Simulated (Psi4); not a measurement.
# C2H3Cl2F (SMILES CC(F)(Cl)Cl) at TPSS/6-31G(d) (spherical functions), part 2 of 2

Psi4 1.11.

### 3 The doublet cation

c2h3cl2f.dat

```
memory 1600 mb

molecule geom {
  1 2
  C
  C 1 1.501941
  F 2 1.348199 1 110.13502
  Cl 2 1.776496 3 107.59323 1 -121.18366
  Cl 2 1.776439 3 107.59345 1 121.18253
  H 1 1.090507 2 108.85966 3 59.80096
  H 1 1.090511 6 109.75259 2 119.05489
  H 1 1.087994 6 109.60248 7 120.41117
  symmetry c1
  no_reorient
  no_com
}

set {
  reference            uks
  puream               true
  e_convergence        1e-09
  d_convergence        1e-08
  scf_type             pk
  dft_radial_points    99
  dft_spherical_points 590
  maxiter              100
}

e_tot, wfn = gradient("tpss/6-31G*", return_wfn=True)
oeprop(wfn, "MAYER_INDICES", "DIPOLE", "WIBERG_LOWDIN_INDICES")
```

Command:

```console
psi4 -n 1 c2h3cl2f.dat c2h3cl2f.out
```

c2h3cl2f.out:

```text
Psi4 1.11 release

gradient() will perform analytic gradient computation.

   => Loading Basis Set <=

    Name: 6-31G*
    Role: ORBITAL
    Keyword: BASIS

         ---------------------------------------------------------
                                   SCF
                              UKS Reference
                        1 Threads,   1525 MiB Core
         ---------------------------------------------------------

  ==> Geometry <==

    Molecular point group: c1
    Full point group: C1

    Geometry (in Angstrom), charge = 1, multiplicity = 2:

       Center              X                  Y                   Z               Mass
    ------------   -----------------  -----------------  -----------------  -----------------
         C           -0.000009566973    -0.278560529635    -1.759014085197    12.000000000000
         C           -0.000009566973    -0.278560529635    -0.257073085197    12.000000000000
         F           -0.000009566973    -1.544363035915     0.207022334623    18.998403162730
[... 4 lines of this table left out ...]
         H           -0.000049674152     0.742849063794    -2.133785195180     1.007825032230

  Running in c1 symmetry.

  Rotational constants: A =      0.12874  B =      0.08554  C =      0.07309 [cm^-1]
  Rotational constants: A =   3859.44407  B =   2564.53680  C =   2191.06845 [MHz]
  Nuclear repulsion =  300.005223806169909

  Charge       = 1
  Multiplicity = 2
  Electrons    = 57
  Nalpha       = 29
  Nbeta        = 28

  ==> Algorithm <==

  SCF Algorithm Type is PK.
  DIIS enabled.
  MOM disabled.
  Fractional occupation disabled.
  Guess Type is SAD.
  Energy threshold   = 1.00e-09
  Density threshold  = 1.00e-08
  Integral threshold = 1.00e-12

  ==> Primary Basis <==

  Basis Set: 6-31G*
    Blend: 6-31G*
    Number of shells: 40
    Number of basis functions: 84
    Number of Cartesian functions: 89
    Spherical Harmonics?: true
    Max angular momentum: 2

  ==> DFT Potential <==

   => LibXC <=

    Version 7.1.2

   => Composite Functional: TPSS <=

    TPSS Meta-GGA XC Functional

    Deriv               =              1
    GGA                 =           TRUE
    Meta                =           TRUE

    Exchange Hybrid     =          FALSE
    MP2 Hybrid          =          FALSE

   => Exchange Functionals <=

    1.0000   XC_MGGA_X_TPSS

   => Correlation Functionals <=

    1.0000   XC_MGGA_C_TPSS

   => LibXC Density Thresholds  <==

    XC_MGGA_C_TPSS:  1.00E-15
    XC_MGGA_X_TPSS:  1.00E-15

   => Molecular Quadrature <=

    Radial Scheme          =       TREUTLER
    Pruning Scheme         =           NONE
    Nuclear Scheme         =       TREUTLER

    Blocking Scheme        =         OCTREE
    BS radius alpha        =              1
    Pruning alpha          =              1
    Radial Points          =             99
    Spherical Points       =            590
    Total Points           =         433415
    Total Blocks           =           3142
    Max Points             =            256
    Max Functions          =             82
    Weights Tolerance      =       1.00E-15

  ==> Integral Setup <==

  Using in-core PK algorithm.
   Calculation information:
      Number of atoms:                   8
      Number of AO shells:              40
      Number of primitives:            111
      Number of atomic orbitals:        89
      Number of basis functions:        84

      Integral cutoff                 1.00e-12
      Number of threads:                 1

  Performing in-core PK
  Using 12748470 doubles for integral storage.
  We computed 305514 shell quartets total.
  Whereas there are 336610 unique shell quartets.

  ==> DiskJK: Disk-Based J/K Matrices <==

    J tasked:                  Yes
    K tasked:                   No
    wK tasked:                  No
    Memory [MiB]:              379
    Schwarz Cutoff:          1E-12

  Cached 33.4% of DFT collocation blocks in 0.694 [GiB].

  Minimum eigenvalue in the overlap matrix is 6.5256991277E-03.
  Reciprocal condition number of the overlap matrix is 1.3281852650E-03.
    Using symmetric orthogonalization.

  ==> Pre-Iterations <==

  SCF Guess: Superposition of Atomic Densities via on-the-fly atomic UHF (no occupation information).

   -------------------------
    Irrep   Nso     Nmo
   -------------------------
     A         84      84
   -------------------------
    Total      84      84
   -------------------------

  ==> Iterations <==

                        Total Energy        Delta E     RMS |[F,P]|

   @UKS iter SAD: -1098.10294168215250   -1.09810e+03   0.00000e+00
   @UKS iter   1: -1097.70580803766507    3.97134e-01   6.97869e-03 DIIS/ADIIS
   @UKS iter   2: -1097.14196438716522    5.63844e-01   1.22365e-02 DIIS/ADIIS
   @UKS iter   3: -1097.83560215205125   -6.93638e-01   3.07508e-03 DIIS/ADIIS
   @UKS iter   4: -1097.86813802276674   -3.25359e-02   1.32964e-03 DIIS/ADIIS
   @UKS iter   5: -1097.87375017224781   -5.61215e-03   6.13726e-04 DIIS/ADIIS
   @UKS iter   6: -1097.87458605011147   -8.35878e-04   2.54616e-04 DIIS/ADIIS
   @UKS iter   7: -1097.87469681111884   -1.10761e-04   1.56362e-04 DIIS/ADIIS
   @UKS iter   8: -1097.87415804131024    5.38770e-04   3.31678e-04 DIIS/ADIIS
   @UKS iter   9: -1097.87482759155773   -6.69550e-04   1.96421e-05 DIIS
   @UKS iter  10: -1097.87482961150818   -2.01995e-06   7.44493e-06 DIIS
   @UKS iter  11: -1097.87482986827422   -2.56766e-07   2.55816e-06 DIIS
   @UKS iter  12: -1097.87482990815056   -3.98763e-08   9.96379e-07 DIIS
   @UKS iter  13: -1097.87482991543629   -7.28573e-09   4.43965e-07 DIIS
   @UKS iter  14: -1097.87482991686670   -1.43041e-09   1.69466e-07 DIIS
   @UKS iter  15: -1097.87482991707725   -2.10548e-10   1.05928e-07 DIIS
   @UKS iter  16: -1097.87482991712000   -4.27463e-11   5.28946e-08 DIIS
   @UKS iter  17: -1097.87482991712818   -8.18545e-12   1.64363e-08 DIIS
   @UKS iter  18: -1097.87482991712886   -6.82121e-13   5.99979e-09 DIIS
  Energy and wave function converged.
[... 8 lines left out ...]
   @Spin Contamination Metric:   2.038019632E-03
   @S^2 Expected:                7.500000000E-01
   @S^2 Observed:                7.520380196E-01
   @S   Expected:                5.000000000E-01
   @S   Observed:                5.000000000E-01
[... 38 lines left out ...]
    Final Occupation by Irrep:
[... 6 lines left out ...]
  @UKS Final Energy: -1097.87482991712886
[... 3 lines left out ...]
    Nuclear Repulsion Energy =            300.0052238061699086
    One-Electron Energy =               -2097.1267241355053557
    Two-Electron Energy =                 777.9367589841502877
    DFT Exchange-Correlation Energy =     -78.6900885719436616
    Empirical Dispersion Energy =           0.0000000000000000
    VV10 Nonlocal Energy =                  0.0000000000000000
    Total Energy =                      -1097.8748299171288636
[... 23 lines left out ...]
 Dipole X            :         -0.0000034           -0.0000037           -0.0000070
 Dipole Y            :          0.7494988           -0.3077168            0.4417820
 Dipole Z            :          6.1715149           -6.8527583           -0.6812434
[... 91 lines left out ...]
    Weights Tolerance      =       1.00E-15
[... 12 lines left out ...]
Properties will be evaluated at   0.000000,   0.000000,   0.000000 [a0]
OEProp: No title given, name of density matrix used for the following properties is 'SCF alpha density'

 Multipole Moments:

 ------------------------------------------------------------------------------------
     Multipole            Electronic (a.u.)      Nuclear  (a.u.)        Total (a.u.)
 ------------------------------------------------------------------------------------

 L = 1.  Multiply by 2.5417464519 to convert [e a0] to [Debye]
 Dipole X            :         -0.0000034           -0.0000037           -0.0000070
 Dipole Y            :          0.7494988           -0.3077168            0.4417820
 Dipole Z            :          6.1715149           -6.8527583           -0.6812434
 Magnitude           :                                                    0.8119507

 ------------------------------------------------------------------------------------

  Mayer Bond Indices:

  Total Bond Index:
  Irrep: 1 Size: 8 x 8

                 1                   2                   3                   4                   5

    1     0.00000000000000     0.96427611551392     0.01637726250188     0.01091064968613     0.01090928135651
    2     0.96427611551392     0.00000000000000     0.98742564435120     0.97645438742701     0.97650205377219
    3     0.01637726250188     0.98742564435120     0.00000000000000     0.06448996962329     0.06448123429429
[... 4 lines of this table left out ...]
    8     0.89909486621488     0.00772342739258     0.01348056599656     0.00035932327745     0.00035934028118

                 6                   7                   8

    1     0.88134516242789     0.88134288549690     0.89909486621488
    2     0.00347343591350     0.00347179893707     0.00772342739258
    3     0.00253325231446     0.00253265054229     0.01348056599656
[... 4 lines of this table left out ...]
    8    -0.00911248781648    -0.00911464462722     0.00000000000000

  Alpha Contribution:
  Irrep: 1 Size: 8 x 8

                 1                   2                   3                   4                   5

    1     0.00000000000000     0.48218034794687     0.00621367299989    -0.00236478018810    -0.00236606360754
    2     0.48218034794687     0.00000000000000     0.49447173535580     0.48375203484827     0.48377493812102
    3     0.00621367299989     0.49447173535580     0.00000000000000     0.02308894646022     0.02308672464163
[... 4 lines of this table left out ...]
    8     0.44931285942484     0.00387823256238     0.00674901553228     0.00018775283253     0.00018782282029

                 6                   7                   8

    1     0.44868863605018     0.44869182891934     0.44931285942484
    2     0.00159759378381     0.00159660434781     0.00387823256238
    3     0.00101960319976     0.00101914480334     0.00674901553228
[... 4 lines of this table left out ...]
    8    -0.00456896243447    -0.00457003233826     0.00000000000000

  Beta Contribution:
  Irrep: 1 Size: 8 x 8

                 1                   2                   3                   4                   5

    1     0.00000000000000     0.48209576756704     0.01016358950199     0.01327542987424     0.01327534496406
    2     0.48209576756704     0.00000000000000     0.49295390899539     0.49270235257874     0.49272711565117
    3     0.01016358950199     0.49295390899539     0.00000000000000     0.04140102316306     0.04139450965266
[... 4 lines of this table left out ...]
    8     0.44978200679004     0.00384519483020     0.00673155046427     0.00017157044491     0.00017151746089

                 6                   7                   8

    1     0.43265652637771     0.43265105657756     0.44978200679004
    2     0.00187584212968     0.00187519458926     0.00384519483020
    3     0.00151364911470     0.00151350573894     0.00673155046427
[... 4 lines of this table left out ...]
    8    -0.00454352538201    -0.00454461228896     0.00000000000000

  Atomic Valences:

 #  #
 Irrep: 1
      1:    3.664256223198117
      2:    3.919326863307452
      3:    1.151320579623957
      4:    1.496369950433572
      5:    1.496400320176448
      6:    0.899027196767713
      7:    0.899026120855646
      8:    0.902790390718941

  Wiberg Bond Indices using Orthogonal Lowdin Orbitals:

  Total Bond Index:
  Irrep: 1 Size: 8 x 8

                 1                   2                   3                   4                   5

    1     0.00000000000000     1.11925132366019     0.06824450984936     0.08247511286533     0.08248082144649
    2     1.11925132366019     0.00000000000000     1.28907999429392     1.14035096789404     1.14042612925509
    3     0.06824450984936     1.28907999429392     0.00000000000000     0.12217384467587     0.12217105405303
[... 4 lines of this table left out ...]
    8     0.91521446318993     0.03295101621647     0.01437961437548     0.00418882540386     0.00419087638329

                 6                   7                   8

    1     0.89235251320906     0.89234981034871     0.91521446318993
    2     0.03224508434157     0.03224291906243     0.03295101621647
    3     0.00494549550088     0.00494470107664     0.01437961437548
[... 4 lines of this table left out ...]
    8     0.00805219861311     0.00805249781890     0.00000000000000

  Alpha Contribution:
  Irrep: 1 Size: 8 x 8

                 1                   2                   3                   4                   5

    1     0.00000000000000     0.55909140396030     0.03234373008733     0.03338572019247     0.03338875175296
    2     0.55909140396030     0.00000000000000     0.64503706554708     0.56855771488055     0.56859501786092
    3     0.03234373008733     0.64503706554708     0.00000000000000     0.05175404039213     0.05175473998468
[... 4 lines of this table left out ...]
    8     0.45750219939095     0.01650006106755     0.00720509853450     0.00207774320903     0.00207867376486

                 6                   7                   8

    1     0.45387523056234     0.45387785649463     0.45750219939095
    2     0.01591559900906     0.01591438349757     0.01650006106755
    3     0.00197080715910     0.00197015690911     0.00720509853450
[... 4 lines of this table left out ...]
    8     0.00401597337662     0.00401609058907     0.00000000000000

  Beta Contribution:
  Irrep: 1 Size: 8 x 8

                 1                   2                   3                   4                   5

    1     0.00000000000000     0.56015991969989     0.03590077976203     0.04908939267286     0.04909206969354
    2     0.56015991969989     0.00000000000000     0.64404292874684     0.57179325301350     0.57183111139418
    3     0.03590077976203     0.64404292874684     0.00000000000000     0.07041980428374     0.07041631406835
[... 4 lines of this table left out ...]
    8     0.45771226379898     0.01645095514892     0.00717451584097     0.00211108219483     0.00211220261843

                 6                   7                   8

    1     0.43847728264672     0.43847195385408     0.45771226379898
    2     0.01632948533252     0.01632853556487     0.01645095514892
    3     0.00297468834178     0.00297454416753     0.00717451584097
[... 4 lines of this table left out ...]
    8     0.00403622523649     0.00403640722982     0.00000000000000

  Atomic Valences:

 #  #
 Irrep: 1
      1:    4.052368554569064
      2:    4.786547434723736
      3:    1.625939213825187
      4:    1.865865634312423
      5:    1.865940400024235
      6:    0.981899898296838
      7:    0.981899188433526
      8:    0.987029492001027

    Psi4 run time: 0:01:50.98
```

Wall time 1.9 min (1 thread of Intel Xeon at 2.70GHz, shared host); peak memory 1 GiB.

### 4 Outcome

What follows sums up all 2 parts.

Level: TPSS/6-31G* (spherical functions).

| quantity | value |
| --- | --- |
| singlet C2H3Cl2F: total energy | -1098.27213 Eh |
| singlet C2H3Cl2F: dipole moment | 2.04 D |
| singlet C2H3Cl2F: HOMO energy | -7.44 eV |
| singlet C2H3Cl2F: LUMO energy | -1.01 eV |
| singlet C2H3Cl2F: HOMO–LUMO gap | 6.42 eV |
| singlet C2H3Cl2F: largest force on an atom | 0.892 eV/Å |
| doublet cation: total energy | -1097.87483 Eh |
| doublet cation: HOMO energy (highest over α and β) | -14.46 eV |
| doublet cation: LUMO energy (lowest over α and β) | -14.15 eV |
| doublet cation: ⟨S²⟩ | 0.752 |
| doublet cation: largest force on an atom | 2.363 eV/Å |
| vertical ionisation energy (to the doublet cation) | 10.811 eV |

In words: Removing an electron at fixed nuclei costs 10.81 eV (249 kcal/mol). The largest force (singlet C2H3Cl2F) is 0.89 eV/Å: the shape isn't a stationary point for this species at this level. The negative HOMO energy of the first species, 7.44 eV, lies 3.37 eV below that difference. Mulliken charges (singlet C2H3Cl2F) run from -0.48 on C1 to +0.20 on H6; they depend strongly on the basis.
